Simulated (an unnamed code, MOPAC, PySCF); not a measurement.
Pair of molecules: HCl (SMILES Cl) (first 2 atoms) with H2S (SMILES S); geometry from B3LYP-D3(BJ)/def2-TZVP, rigid monomers moved along the line of their centres of mass till H2···S3 is 2.15 Å.
(charge 0, multiplicity 1):
```csv
atom,x (Å),y (Å),z (Å)
Cl,-0.2347,0.3158,-0.7019
H,-0.5117,0.4862,0.5567
S,-0.8626,0.5982,2.6739
H,0.4314,0.3637,2.9482
H,-1.1772,-0.7063,2.7370
```

Counterpoise-corrected where a basis set is named; no monomer relaxation. Rows marked so take none.

Correlated levels freeze the cores. CBS: X⁻³ extrapolation of the correlation energy, Hartree–Fock from the larger set. Rows in 6-31G*, LANL2DZ, STO-3G carry no dispersion term and start afresh at each structure (6-31G* with six Cartesian d functions). MP2/6-31G* freezes PySCF's default core. LANL2DZ brings its own core potentials from Na on. The state that PM7 reach isn't checked; PM7 holds dispersion and hydrogen-bond terms.

Codes used: unnamed code (Gaussian basis) for Hartree–Fock, density functionals and correlated methods; MOPAC for PM7 (differences of heats of formation); PySCF for 6-31G* rows, LANL2DZ rows, STO-3G rows, the dispersion terms.

Other levels give for the interaction energy: PBE/def2-TZVPPD -3.78; B3LYP/def2-TZVPPD -1.88; B3LYP-D3(BJ)/def2-TZVPPD -3.57; wB97M-V/def2-TZVPPD -2.32; MP2/CBS(aug-cc-pV(T+d)Z, aug-cc-pV(Q+d)Z) + ΔCCSD(T)/aug-cc-pV(T+d)Z -2.44 kcal/mol.

Common cheap choices:

| level | interaction energy (kcal/mol) | less -2.44 (MP2/CBS(aug-cc-pV(T+d)Z, aug-cc-pV(Q+d)Z) + ΔCCSD(T)/aug-cc-pV(T+d)Z) |
|---|---|---|
| PM7 | -0.62 | 1.82 |
| HF/STO-3G (no counterpoise) | -6.13 | -3.69 |
| HF/6-31G* (no counterpoise) | 1.12 | 3.56 |
| B3LYP/6-31G* (no counterpoise) | -2.56 | -0.12 |
| B3LYP/LANL2DZ (no counterpoise) | -2.23 | 0.21 |
| M06-2X/6-31G* (no counterpoise) | -2.97 | -0.53 |
| MP2/6-31G* | 0.37 | 2.81 |
| MP2/6-31G* (no counterpoise) | -1.32 | 1.12 |

The unnamed code is a first-principles code.
